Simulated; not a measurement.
The C1–N2 bond of CHN (SMILES C#N) is stretched (multiplicity 1, the rest rigid).
Geometry at rest (charge 0, multiplicity 1):
```xyz
3

C      0.0000     0.0000    -0.4969
N      0.0000     0.0000     0.6493
H      0.0000     0.0000    -1.5636
```

Frozen-core correlation.

The values were computed with Gaussian orbitals.

Natural occupations of CASSCF(6,6)/cc-pVTZ:

| R (Å) | occupations |
|---|---|
| 1.146 | 1.982 1.942 1.942 0.058 0.058 0.019 |
| 2.006 | 1.744 1.453 1.453 0.546 0.546 0.258 |
| 3.668 | 1.052 1.012 1.012 0.988 0.988 0.948 |

Task: Count the electrons that have left the 3 most occupied orbitals, and the effectively unpaired electrons Σ min(n, 2 − n).

Result: 
- R = 1.146 Å: 0.14 electrons in the weakly occupied orbitals, 0.27 unpaired
- R = 2.006 Å: 1.35 electrons in the weakly occupied orbitals, 2.70 unpaired
- R = 3.668 Å: 2.92 electrons in the weakly occupied orbitals, 5.85 unpaired
Each bonding pair that breaks into one electron on either fragment adds two; pairs that stay whole add only the little that their own correlation moves into empty orbitals.
